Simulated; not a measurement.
Program: an electronic-structure code.

Input file:

```yaml
crystal:
  periodic: [false, false, false]
  atoms:
    - { symbol: H, position_ang: [-0.1861, 0.285, -0.6117] }
    - { symbol: "N", position_ang: [1.0957, 0.0589, -0.2817] }
    - { symbol: C, position_ang: [1.1959, -0.1599, 1.1252] }
    - { symbol: C, position_ang: [-1.5409, 0.3751, -0.9227] }
    - { symbol: F, position_ang: [-1.9724, -0.889, -1.1533] }
    - { symbol: H, position_ang: [1.3195, -0.7984, -0.7852] }
    - { symbol: H, position_ang: [2.2486, -0.3352, 1.3753] }
    - { symbol: H, position_ang: [0.8643, 0.7368, 1.6494] }
    - { symbol: H, position_ang: [0.6302, -1.0272, 1.4943] }
    - { symbol: H, position_ang: [-1.6054, 0.9647, -1.8306] }
    - { symbol: H, position_ang: [-2.0494, 0.7893, -0.059] }
magnetization:
  spin_polarized: true
  initial_magnetization: 1
basis:
  gaussian: { orbitals: def2-SVP }
hamiltonian:
  xc: pbe0
neb:
  order_check: false
  images: 9
  f_tol: 0.05
  max_iterations: 8
  final_atoms:
    - { symbol: H, position_ang: [-2.0494, 0.7893, -0.059] }
    - { symbol: H, position_ang: [-1.6054, 0.9647, -1.8306] }
    - { symbol: H, position_ang: [0.6302, -1.0272, 1.4943] }
    - { symbol: H, position_ang: [0.8643, 0.7368, 1.6494] }
    - { symbol: H, position_ang: [2.2486, -0.3352, 1.3753] }
    - { symbol: H, position_ang: [1.3195, -0.7984, -0.7852] }
    - { symbol: F, position_ang: [-1.9724, -0.889, -1.1533] }
    - { symbol: C, position_ang: [-1.5409, 0.3751, -0.9227] }
    - { symbol: C, position_ang: [1.1959, -0.1599, 1.1252] }
    - { symbol: "N", position_ang: [1.0957, 0.0589, -0.2817] }
    - { symbol: H, position_ang: [-0.1861, 0.285, -0.6117] }
  initial_path: idpp
```

Run as:

```bash
$ dft run input.yaml --threads 2 --pin off --max-ram 3072MiB --backend cpu --events-out ev --progress --plain --runs-dir out
```

Question: What does the program answer?

Answer: The program refused the input.

```
Error: 8 input errors — fix all and re-run
  1. invalid value for `neb.final_atoms`: atom 1 is H but atom 1 of crystal.atoms is N — the final endpoint must list the same atoms in the same order
  2. invalid value for `neb.final_atoms`: atom 2 is H but atom 2 of crystal.atoms is C — the final endpoint must list the same atoms in the same order
  3. invalid value for `neb.final_atoms`: atom 3 is H but atom 3 of crystal.atoms is C — the final endpoint must list the same atoms in the same order
  4. invalid value for `neb.final_atoms`: atom 4 is H but atom 4 of crystal.atoms is F — the final endpoint must list the same atoms in the same order
  5. invalid value for `neb.final_atoms`: atom 6 is F but atom 6 of crystal.atoms is H — the final endpoint must list the same atoms in the same order
  6. invalid value for `neb.final_atoms`: atom 7 is C but atom 7 of crystal.atoms is H — the final endpoint must list the same atoms in the same order
  7. invalid value for `neb.final_atoms`: atom 8 is C but atom 8 of crystal.atoms is H — the final endpoint must list the same atoms in the same order
  8. invalid value for `neb.final_atoms`: atom 9 is N but atom 9 of crystal.atoms is H — the final endpoint must list the same atoms in the same order
```

Timing: the PBE0/def2-SVP path search behind this (11 atoms in its input) lasted 0.02 s of wall time on 2 threads of Arm Neoverse N1. The host was shared, and the program was a development build.
